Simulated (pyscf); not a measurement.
•H₂C–CH(SiH₃)–Cl (SMILES [CH2]C([SiH3])Cl) → H₃C–CH(SiH₂•)–Cl (SMILES CC([SiH2])Cl), a hydrogen shift (doublet surface; H–Si broken, C–H formed). Optimised with ωB97X-D3(BJ)/def2-SVP in PySCF. Energies in kJ/mol from the reactant's lowest minimum found.

Small-basis levels: PySCF, no dispersion term, spherical d functions. Open shells are spin-unrestricted. 

### Question
Quick MP2/6-31G* single points give ΔE‡ = 153.0 kJ/mol and ΔE = -65.0 kJ/mol. What does ωB97M-D3(BJ)/def2-TZVP give, and how far is the quick result from it?

### Answer
ωB97M-D3(BJ)/def2-TZVP gives ΔE‡ = 137.2 kJ/mol and ΔE = -41.0 kJ/mol. MP2/6-31G* lies 15.8 kJ/mol over it in the barrier and 24.0 kJ/mol under it in the reaction energy, so on this step it does not hold to within 12.6 kJ/mol. ωB97M-D3(BJ)/def2-TZVP has limits of its own. The same reactants have a lower exit, to H₂C=CH–SiH₃ + Cl• (no saddle counted: cutting one bond, which may have a small barrier of its own, costs +76.7 kJ/mol at ωB97M-D3(BJ)/def2-TZVP, against +137.2 kJ/mol here). •H₂C–CH(SiH₃)–Cl lies 261.2 kJ/mol over its isomer H₃C–Si•(CH₃)–Cl (electronic energy, ωB97M-D3(BJ)/def2-TZVP). H₃C–CH(SiH₂•)–Cl lies 220.3 kJ/mol over its isomer H₃C–Si•(CH₃)–Cl (electronic energy, ωB97M-D3(BJ)/def2-TZVP). One saddle was located; it need not be the lowest between these sides.
